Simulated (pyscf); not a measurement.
Structures and frequencies: ωB97X-D3(BJ)/def2-SVP in PySCF.

SMILES: C#CCCC
```xyz
13

C     -2.4173    -0.4247    -2.5763
C     -1.8045     0.3528    -1.8815
C     -1.0360     1.2914    -1.0507
C      0.4700     1.2828    -1.3605
C      1.1339    -0.0639    -1.0849
H     -2.9692    -1.1133    -3.1916
H     -1.1999     1.0388     0.0114
H     -1.4444     2.3053    -1.1968
H      0.9486     2.0703    -0.7543
H      0.6176     1.5659    -2.4163
H      2.2090    -0.0334    -1.3212
H      1.0299    -0.3476    -0.0243
H      0.6745    -0.8606    -1.6911
```

Task: What is the homolytic dissociation enthalpy (298 K, ωB97M-D3(BJ)/def2-TZVP) of the C–H bond of `[CH]#[C][CH2][CH2][CH3]`, to HC≡C–CH₂–CH•–CH₃ + H•?

Result: C–H to HC≡C–CH₂–CH•–CH₃ + H•: 414.8 kJ/mol. The 7 functionals that were run give +390.1 (r²SCAN) to +414.8 kJ/mol (ωB97M-D3(BJ)). The radicals are drawn with the spin at the cut bond; how far it spreads was not checked. HC≡C–CH₂–CH₂–CH₃ lies 117.2 kJ/mol over its isomer cyclic C₅H₈ (SMILES C1=CCCC1), and others may lie lower still (electronic energy, ωB97M-D3(BJ)). HC≡C–CH₂–CH•–CH₃ lies 104.7 kJ/mol over its isomer •H₂C–C(=CH₂)–CH=CH₂, and others may lie lower still (electronic energy, ωB97M-D3(BJ)).
